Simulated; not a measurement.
in.yaml

```yaml
crystal:
  periodic: [false, false, false]
  atoms:
    - {symbol: Br, position_ang: [0.000000, 0.000000, 0.000000]}
    - {symbol: Na, position_ang: [0.000000, 0.000000, 2.255000]}
basis:
  gaussian: {orbitals: 6-31G}
magnetization: {spin_polarized: false}
correlation: {method: bccd_t, electrons: valence}
output: {forces: true}
```

```sh
$ dft run in.yaml --threads 1 --pin off --events-out ev --progress --plain --max-ram 2393MiB
```

Question: Roughly how long does this take on 1 thread of INTEL XEON PLATINUM 8581C, shared host, and how much host memory?

Answer: 1.6 s wall and 0.13 GiB.

```
396 factors; integrals over basis functions are off by at most 3.6e-4 eV
mean field evaluation 1: about -74394.2434 eV, gradient 1.3e1 eV
mean field evaluation 2: about -74394.2782 eV, gradient 1.3e1 eV
mean field evaluation 4: about -74394.9107 eV, gradient 6.8e-1 eV
mean field evaluation 8: about -74394.9159 eV, gradient 1.2e-3 eV
mean field evaluation 16: about -74394.9141 eV, gradient 6.6e-1 eV
mean field -74394.91594533 eV, -2733.9627343056 hartree, gradient 1.5e-6 eV, S^2 0.000000; 0 other end points of the search recorded, 0 dependent functions left out
10 core orbitals not correlated: weight in the atoms' cores, before any rotation towards them, 1.000 or more for the frozen orbitals, at most 0.000 for the correlated occupied ones
reference -74394.91594533 eV, -2733.9627343056 hartree; 13, 13 occupied and 19, 19 virtual orbitals, 396 factors
second order -4.77016375 eV of doubles, -0.00000000 eV of singles
cycle   1  -4.59913508 eV  change    1.7e-1 eV  update   4.1e-2
cycle   2  -4.68163900 eV  change   -8.3e-2 eV  update   1.2e-2
cycle   3  -4.68580570 eV  change   -4.2e-3 eV  update   6.8e-3
cycle   4  -4.67859582 eV  change    7.2e-3 eV  update   1.6e-3
cycle   5  -4.67895750 eV  change   -3.6e-4 eV  update   6.5e-4
cycle   6  -4.67965259 eV  change   -7.0e-4 eV  update   2.2e-4
cycle   7  -4.67939285 eV  change    2.6e-4 eV  update   7.3e-5
cycle   8  -4.67938952 eV  change    3.3e-6 eV  update   2.2e-5
cycle   9  -4.67940601 eV  change   -1.6e-5 eV  update   7.3e-6
cycle  10  -4.67940647 eV  change   -4.6e-7 eV  update   1.5e-6
perturbative correction -0.04905405 eV, -0.0018027029 hartree
the calculation of the forces begins
Total energy: -74399.64440584 eV, -2734.1365020245 hartree
Atom 0 at     0.000000     0.000000     0.000000 Å, force     0.000000     0.000000    -3.258397 eV/Å
Atom 1 at     0.000000     0.000000     2.255000 Å, force    -0.000000    -0.000000     3.258397 eV/Å
Dipole moment:    -0.000000    -0.000000     1.835423 e Å
```

Forces (eV/Å):
```
Br   0.000  0.000 -3.258
Na   0.000  0.000  3.258
```

Hardware used: one thread of Intel Xeon Platinum 8581C. The machine was shared, and the program was a development build.
